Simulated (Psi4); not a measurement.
# H2S3 at MP3/6-311+G(d,p)

Aim: the vertical electron affinity of H2S3 at MP3/6-311+G**, from 2 runs. 

The calculation is run with Psi4 1.11.

1 further run of the same task is left out (set aside as unsound or not needed).

### 1 The structure to begin with

The species is H2S3 (5 atoms), meant as a singlet with charge 0. The coordinates come from a GFN2-xTB relaxation.

Bond lengths: S1–S2 2.051 Å, S2–S3 2.051 Å, S1–H4 1.338 Å, S3–H5 1.339 Å. Angles: S1–S2–S3 108.2°, S2–S1–H4 98.2°, S2–S3–H5 98.2°.

### 2 A single-point energy at MP3/6-311+G(d,p)

run.py reads:

```python
import numpy as np
from ase.calculators.psi4 import Psi4
from ase import Atoms

atoms = Atoms(['S', 'S', 'S', 'H', 'H'], positions=[
    [0.623850, 0.138460, 1.545950],
    [0.177730, 0.953140, -0.282180],
    [-0.690650, -0.503070, -1.435750],
    [1.854960, -0.303010, 1.262950],
    [-1.965890, -0.285520, -1.090980],
])
calc = Psi4(atoms=atoms, method='mp3', basis='6-311+G**', memory='1600MB', num_threads=1, charge=0, multiplicity=1, label='h2s3')
calc.psi4.set_options({'puream': True, 'e_convergence': 1e-09, 'd_convergence': 1e-08, 'scf_type': 'pk', 'num_frozen_docc': 15, 'mp_type': 'conv'})
atoms.calc = calc

print(f'energy: {atoms.get_potential_energy():.6f} eV')
```

Run with:

```sh
$ python run.py
```

h2s3.dat (excerpt; [...] marks lines left out):

```text
[...]
  Running in c1 symmetry.
[...]
  Nuclear repulsion =  196.741845558315930
[...]
  Multiplicity = 1
[...]
  Nalpha       = 25
  Nbeta        = 25
[...]
    Number of basis functions: 102
[...]
   @RHF iter   1: -1193.71327525340621   -2.09306e-01   3.67848e-03 ADIIS/DIIS
[...]
   @RHF iter  12: -1193.76622827787742   -3.41061e-12   3.17383e-09 DIIS
[...]
    Orbital Energies [Eh]
    ---------------------
    Doubly Occupied:
       1A    -92.015677     2A    -91.996423     3A    -91.996382
       4A     -9.015832     5A     -8.998427     6A     -8.998392
       7A     -6.697645     8A     -6.695883     9A     -6.694023
      10A     -6.680457    11A     -6.680432    12A     -6.679077
      13A     -6.679055    14A     -6.677293    15A     -6.677268
      16A     -1.103271    17A     -0.994139    18A     -0.842455
      19A     -0.618031    20A     -0.561466    21A     -0.525664
      22A     -0.499324    23A     -0.391220    24A     -0.388998
      25A     -0.382241
[...]
  @RHF Final Energy: -1193.76622827787742
   => Energetics <=
    Nuclear Repulsion Energy =            196.7418455583159300
    One-Electron Energy =               -2042.0379999145620786
    Two-Electron Energy =                 651.5299260783687032
    Total Energy =                      -1193.7662282778774170
[...]
 Multipole Moments:
 ------------------------------------------------------------------------------------
     Multipole            Electronic (a.u.)      Nuclear  (a.u.)        Total (a.u.)
 ------------------------------------------------------------------------------------
 L = 1.  Multiply by 2.5417464519 to convert [e a0] to [Debye]
 Dipole X            :          0.1263122           -0.1696045           -0.0432923
 Dipole Y            :          0.6715428           -0.8998228           -0.2282799
 Dipole Z            :         -0.1961286            0.2629367            0.0668081
 Magnitude           :                                                    0.2417628
[...]
	SCS-MP2 Total Energy (a.u.)        : -1194.15585296104996
	SOS-MP2 Total Energy (a.u.)        : -1194.15422787072316
[...]
	SOS-PI-MP2 Total Energy (a.u.)     : -1194.18407399324974
[...]
	MP2 Total Energy (a.u.)            : -1194.15910314170310
[...]
	SCS-MP3 Total Energy (a.u.)        : -1194.16560244499465
[...]
	MP3 Total Energy (a.u.)            : -1194.19810107748185
[...]
```

The script printed:

```text
energy: -32495.785518 eV
```

Wall time 14 s (1 thread of Intel Xeon Platinum 8259CL at 2.50GHz (Skylake/Cascade Lake), shared host); peak memory 0.84 GiB.

### 3 The doublet anion at the same level

h2s3.xyz reads:

```xyz
5
H2S3
S      0.623850     0.138460     1.545950
S      0.177730     0.953140    -0.282180
S     -0.690650    -0.503070    -1.435750
H      1.854960    -0.303010     1.262950
H     -1.965890    -0.285520    -1.090980
```

job.py reads:

```python
import psi4

psi4.set_memory('1600 MB')
psi4.set_num_threads(1)
psi4.core.set_output_file('run.log', False)

with open('h2s3.xyz') as f:
    atoms = ''.join(f.readlines()[2:])
molecule = psi4.geometry('-1 2\n' + atoms + 'symmetry c1')

options = {'basis': '6-311+G**', 'reference': 'uhf', 'puream': True, 'e_convergence': 1e-09, 'd_convergence': 1e-08, 'scf_type': 'pk', 'num_frozen_docc': 15, 'maxiter': 200, 'mp_type': 'conv'}
psi4.set_options(options)

result = psi4.energy('mp3')
print(f'mp3 energy: {result:.10f} Eh')
```

Run with:

```sh
$ python job.py
```

run.log (excerpt; [...] marks lines left out):

```text
[...]
  Running in c1 symmetry.
[...]
  Nuclear repulsion =  196.741845558315930
[...]
  Multiplicity = 2
[...]
  Nalpha       = 26
  Nbeta        = 25
[...]
    Number of basis functions: 102
[...]
   @UHF iter   1: -1193.63376591916767   -1.29797e-01   4.32962e-03 ADIIS/DIIS
[...]
   @UHF iter  19: -1193.72119332834745   -1.31877e-11   9.77945e-09 DIIS
[...]
   @S^2 Observed:                7.697828118E-01
[...]
  @UHF Final Energy: -1193.72119332834745
   => Energetics <=
    Nuclear Repulsion Energy =            196.7418455583159300
    One-Electron Energy =               -2052.3873010484476254
    Two-Electron Energy =                 661.9242621617842133
    Total Energy =                      -1193.7211933283474536
  UHF NO Occupations:
  HONO-2 :   24  A 1.9981108
  HONO-1 :   25  A 1.9936087
[...]
 Multipole Moments:
 ------------------------------------------------------------------------------------
     Multipole            Electronic (a.u.)      Nuclear  (a.u.)        Total (a.u.)
 ------------------------------------------------------------------------------------
 L = 1.  Multiply by 2.5417464519 to convert [e a0] to [Debye]
 Dipole X            :          0.1511638           -0.1696045           -0.0184407
 Dipole Y            :          0.7988016           -0.8998228           -0.1010211
 Dipole Z            :         -0.2315577            0.2629367            0.0313789
 Magnitude           :                                                    0.1073777
[...]
	SCS-MP2 Total Energy (a.u.)        : -1194.12707370305429
	SOS-MP2 Total Energy (a.u.)        : -1194.12252776414084
[...]
	SOS-PI-MP2 Total Energy (a.u.)     : -1194.15339964381724
[...]
	MP2 Total Energy (a.u.)            : -1194.13616558088097
[...]
	SCS-MP3 Total Energy (a.u.)        : -1194.13544281503891
[...]
	MP3 Total Energy (a.u.)            : -1194.16964202881900
[...]
```

On the terminal:

```text
mp3 energy: -1194.1696420288 Eh
```

It took 26 s on 1 thread of Intel Xeon Platinum 8259CL at 2.50GHz (Skylake/Cascade Lake), shared host; peak memory 0.83 GiB.

### 4 Summary of results

Level: MP3/6-311+G**, 15 core orbitals frozen.

```
                                                                 quantity           value
                                               singlet H2S3: total energy  -1194.19810 Eh
                        singlet H2S3: HOMO energy (Hartree–Fock orbitals)       -10.40 eV
                        singlet H2S3: LUMO energy (Hartree–Fock orbitals)         1.59 eV
                      singlet H2S3: HOMO–LUMO gap (Hartree–Fock orbitals)        11.99 eV
               singlet H2S3: correlation energy (15 core orbitals frozen)      -431.9 mEh
                                              doublet anion: total energy  -1194.16964 Eh
doublet anion: HOMO energy (Hartree–Fock orbitals) (highest over α and β)         0.58 eV
 doublet anion: LUMO energy (Hartree–Fock orbitals) (lowest over α and β)         5.03 eV
              doublet anion: correlation energy (15 core orbitals frozen)      -448.4 mEh
                         doublet anion: ⟨S²⟩ of the reference determinant           0.770
                        vertical electron affinity (to the doublet anion)       -0.774 eV
```

**Reading.** The anion lies 0.77 eV (74.7 kJ/mol) above the neutral: the electron isn't bound at this level, and such a value depends on the basis. The HOMO (doublet anion) lies at positive energy, 0.58 eV: the electron is unbound at this level or held by a compact basis; values depend on the basis.
